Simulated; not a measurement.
## What each rung costs, and what it gives

The pair of C2H6O (SMILES CCO, atoms 1–9) and C2H6S (SMILES CSC, atoms 10–18), both closed shells, in one local arrangement (a lower one may exist), relaxed at PBE0-D4/def2-TZVP:

C1  (0.287, -0.093, -2.890)
C2  (-0.553, 0.709, -1.919)
O3  (-0.961, -0.043, -0.799)
H4  (0.552, 0.507, -3.765)
H5  (-0.258, -0.977, -3.228)
H6  (1.216, -0.426, -2.418)
H7  (-1.471, 1.049, -2.406)
H8  (-0.005, 1.610, -1.606)
H9  (-0.165, -0.311, -0.311)
C10  (0.590, 1.072, 2.064)
S11  (1.134, -0.577, 1.600)
C12  (-0.258, -1.532, 2.218)
H13  (-0.358, 1.312, 1.581)
H14  (1.353, 1.771, 1.721)
H15  (0.495, 1.158, 3.148)
H16  (-1.185, -1.224, 1.730)
H17  (-0.062, -2.578, 1.981)
H18  (-0.349, -1.425, 3.300)
(Å)

Interaction energies are counterpoise-corrected; the time is that of the whole pair.

Basis: as named in each row; cores frozen in the correlated methods. B3LYP uses VWN-RPA correlation. Extrapolation: Hartree–Fock as exp(−7.88 √X), correlation as X^−2.97.

Times are rough, for one single point on 2 threads of a shared host (AMD EPYC 7R13), with one NVIDIA H100 (or a share of it) where marked.

The estimate by CCSD(T) at an estimated basis limit (MP2 extrapolated from triple and quadruple zeta, plus CCSD(T) − MP2 in triple zeta) is -0.248 eV.

```
   method        basis   time (s)  interaction energy (eV)  method less estimate
       HF       STO-3G    under 1                    0.071                 0.319
   PBE-D4       STO-3G    under 1                   -0.179                 0.070
    SPW92     def2-SVP          1                   -0.368                -0.119
 B3LYP-D4        6-31G          2                   -0.252                -0.003
   PBE-D4     def2-SVP          2                   -0.275                -0.027
  CCSD(T)     def2-SVP   2 (H100)                   -0.135                 0.113
  PBE0-D4     def2-SVP          2                   -0.265                -0.017
revPBE-D4  def2-TZVPPD   3 (H100)                   -0.263                -0.015
 B3LYP-D4  def2-TZVPPD   3 (H100)                   -0.258                -0.010
  BLYP-D4  def2-TZVPPD   3 (H100)                   -0.257                -0.009
 HSE06-D4  def2-TZVPPD   3 (H100)                   -0.268                -0.020
   B97M-V  def2-TZVPPD   4 (H100)                   -0.243                 0.005
   B2PLYP  def2-TZVPPD   4 (H100)                   -0.182                 0.066
   PBE-D4  def2-TZVPPD   4 (H100)                   -0.284                -0.036
r2SCAN-D4  def2-TZVPPD   5 (H100)                   -0.275                -0.027
  PBE0-D4  def2-TZVPPD   6 (H100)                   -0.270                -0.022
      MP2  def2-QZVPPD   6 (H100)                   -0.254                -0.006
  wB97X-V  def2-TZVPPD   7 (H100)                   -0.248                 0.001
  wB97M-V  def2-TZVPPD   7 (H100)                   -0.245                 0.003
  wB97M-V     def2-SVP          8                   -0.231                 0.017
  CCSD(T)  def2-TZVPPD  22 (H100)                   -0.226                 0.022
```

The T1 diagnostic stays at or below 0.010.
